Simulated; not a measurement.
Rock-salt SrS was calculated with PBE (plane waves, PAW).

Numerical settings: plane-wave cutoff 520 eV, 10×10×10 k mesh, Fermi–Dirac smearing 0.01 eV, scalar-relativistic PAW data made under PBE.

Pressure at four volumes; x = ln(V/27.774 Å³). One pressure is withheld.

| V (Å³/atom) | x | P (GPa) |
|---|---|---|
| 26.108 | -0.0619 | ? |
| 26.663 | -0.0408 | 2.17 |
| 27.774 | 0.0000 | 0.00 |
| 29.440 | 0.0583 | -2.50 |

Pass a parabola P(x) through the three rows shown, estimate the bulk modulus and its pressure derivative near zero pressure, and predict the withheld pressure.

Slopes between the rows: (0.00 − (2.17))/(0.0000 − (-0.0408)) = -53.19 and (-2.50 − (0.00))/(0.0583 − (0.0000)) = -42.88 GPa. Their difference over the span 0.0991 is c = 10.31/0.0991 = 104.0 GPa, so P(x) = 2.17 + (-53.19)(x − (-0.0408)) + 104.0 (x − (-0.0408))(x − (0.0000)). At the middle row B = −dP/dx = −[-53.19 + 104.0 × 0.0408] = 48.9 GPa, and B′ = dB/dP = 2c/B = 4.3. At x = -0.0619 the parabola gives 3.43 GPa; the run gives 3.44 GPa. The Birch–Murnaghan fit to the energies at all volumes has B0 = 48.6 GPa and B′ = 4.3.
